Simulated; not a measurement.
# C4H7N: vertical energies of changing the electron count from a Python script

What does it cost to change the electron count of C4H7N? Wanted for C4H7N: vertical energies of changing the electron count.

All numbers are computed with an electronic-structure code through its Python package. Level of theory: PBE0+D4/def2-SVPD.

**1. Starting point**

Bond lengths: C1–N2 1.414 Å, N2–C3 1.285 Å, C3–C4 1.416 Å, N2–C5 1.454 Å, C4–C5 1.571 Å, C1–H6 1.041 Å, C1–H7 1.108 Å, C1–H8 1.138 Å, C3–H9 1.152 Å, C4–H10 1.015 Å, C5–H11 1.058 Å, C5–H12 1.080 Å. Angles (14 of 21 angles, heavy atoms first): C1–N2–C3 121.4°, C1–N2–C5 119.2°, C3–N2–C5 93.2°, N2–C3–C4 97.6°, C3–C4–C5 83.6°, N2–C5–C4 84.4°, N2–C1–H6 116.8°, N2–C1–H7 109.1°, N2–C1–H8 107.6°, N2–C3–H9 136.0°, C4–C3–H9 126.4°, C3–C4–H10 138.9°, C5–C4–H10 136.2°, N2–C5–H11 111.6°.

No structure file is read: the coordinates are typed or built in the script.

**2. The script**

ip_c4h7n.py

```python
"""Removing and adding an electron on C4H7N at fixed geometry."""

from dataclasses import dataclass

import dft as az


@dataclass(frozen=True)
class Options:
    basis_set: str = "def2-SVPD"
    functional: str = "PBE0"
    dispersion: str = "d4"


settings = Options()


def single_point(molecule, charge=0, unpaired=0):
    calc = (
        molecule.calculation()
        .basis(gaussian=settings.basis_set)
        .functional(settings.functional, dispersion=settings.dispersion)
    )
    if charge:
        calc = calc.charge(charge)
    if unpaired:
        calc = calc.spin("collinear", total=unpaired)
    return calc.run(threads=1).report["free_energy_ev"]


def main() -> None:
    mol = (
        az.Crystal.molecule()
        .atom("C", [-1.5093, 0.0909, 0.2855])
        .atom("N", [-0.2129, 0.4427, -0.1549])
        .atom("C", [0.744, 0.6479, 0.6784])
        .atom("C", [1.7543, -0.057, -0.0204])
        .atom("C", [0.5577, -0.5164, -0.9294])
        .atom("H", [-1.5857, -0.7469, 0.899])
        .atom("H", [-2.1711, -0.0301, -0.5945])
        .atom("H", [-1.9411, 0.9877, 0.8367])
        .atom("H", [0.8733, 1.2254, 1.6663])
        .atom("H", [2.7261, -0.3228, 0.1016])
        .atom("H", [0.6095, -0.2409, -1.9494])
        .atom("H", [0.2321, -1.5357, -0.7851])
    )

    # delta-SCF style differences, no relaxation
    parent = single_point(mol, 0, 0)
    cation = single_point(mol, 1, 1)
    print(f"E(N)   = {parent:.5f} eV")
    print(f"E(N-1) = {cation:.5f} eV  (1 unpaired)")
    print(f"vertical ionisation energy {cation - parent:.3f} eV")
    anion = single_point(mol, -1, 1)
    print(f"E(N+1) = {anion:.5f} eV  (1 unpaired)")
    print(f"vertical electron affinity {parent - anion:.3f} eV" + ("" if anion < parent else " (unbound in this basis)"))
    print(f"fundamental gap IP - EA = {cation + anion - 2 * parent:.3f} eV")


if __name__ == "__main__":
    main()
```

**3. Launch**

On the command line:

```console
$ python ip_c4h7n.py
```

Log:

```text
E(N)   = -5738.59369 eV
E(N-1) = -5731.09371 eV  (1 unpaired)
vertical ionisation energy 7.500 eV
E(N+1) = -5736.87040 eV  (1 unpaired)
vertical electron affinity -1.723 eV (unbound in this basis)
fundamental gap IP - EA = 9.223 eV
```

Run time: 37 s. Hardware: 1 thread of Arm Neoverse V1, shared host; peak memory 0.49 GiB.

**4. What each run gave**

The 3 runs, in the order started:

| run | system | unpaired or total moment | energy (eV) | <S²> | SCF cycles | CPU time (s) |
| --- | --- | --- | --- | --- | --- | --- |
| 1 | C4H7N | not set | -5738.5937 | 0.00 | 18 | 4.9 |
| 2 | C4H7N, charge +1 | 1 | -5731.0937 | 0.77 | 20 | 10 |
| 3 | C4H7N, charge -1 | 1 | -5736.8704 | 0.75 | 44 | 22 |

Totals carry meaning only in balanced differences at one level of theory.

**5. What came out**

```
                  quantity      value
vertical ionisation energy   7.500 eV
vertical electron affinity  -1.723 eV
             runs compared          3
```

**Reading.** The ionisation energy is a difference of two total energies at the neutral geometry. The added electron isn't bound in this basis, so the negative affinity reflects the basis as much as the molecule. At this unrelaxed geometry removing an electron costs 7.50 eV and an added one is unbound in this basis (by 1.72 eV). What to keep in mind:
- The geometry is a force-field or estimated start, not a minimum of this method, and the basis set is short of its limit. All parts are taken at fixed geometry, without zero-point energy. At an unrelaxed start these energies can be a whole eV from those at the minimum, and a small affinity can change sign.
- A negative electron affinity means that the anion is unbound here; its size hangs on the basis and tends to about zero as the basis grows, and so does its part in any gap built on it.
